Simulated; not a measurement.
Relaxation path of SiH3F (start shape: square pyramidal with the centre at the apex). Level of theory: PBE/def2-TZVP, restricted as run.

```xyz
5

Si     0.0000     0.0477     0.5080
H      1.3022     0.0477    -0.0992
H      0.0000     1.3499    -0.0992
H     -1.3022     0.0477    -0.0992
F      0.0000    -1.4930    -0.2104
```
Charge 0, spin multiplicity 1.

Energy above the end point at the optimiser's evaluations (trial steps that it rejected included):

```
evaluation  kcal/mol
----------  --------
1             114.57
2              81.75
3              54.18
4              35.96
5              19.19
6               5.56
7               0.17
8               0.01
9               0.00
10              0.00
```

Distances along the way (Å):

```json
[
 {"evaluation": "1", "Si1–F5": "1.70", "Si1–H2": "1.44", "Si1–H4": "1.44"},
 {"evaluation": "2", "Si1–F5": "1.70", "Si1–H2": "1.50", "Si1–H4": "1.50"},
 {"evaluation": "4", "Si1–F5": "1.65", "Si1–H2": "1.58", "Si1–H4": "1.58"},
 {"evaluation": "6", "Si1–F5": "1.61", "Si1–H2": "1.53", "Si1–H4": "1.53"},
 {"evaluation": "8", "Si1–F5": "1.62", "Si1–H2": "1.50", "Si1–H4": "1.50"},
 {"evaluation": "10", "Si1–F5": "1.62", "Si1–H2": "1.49", "Si1–H4": "1.49"}
]
```

Outcome: the intended bonds are there, in a shape that is tetrahedral; minimum (C3v).
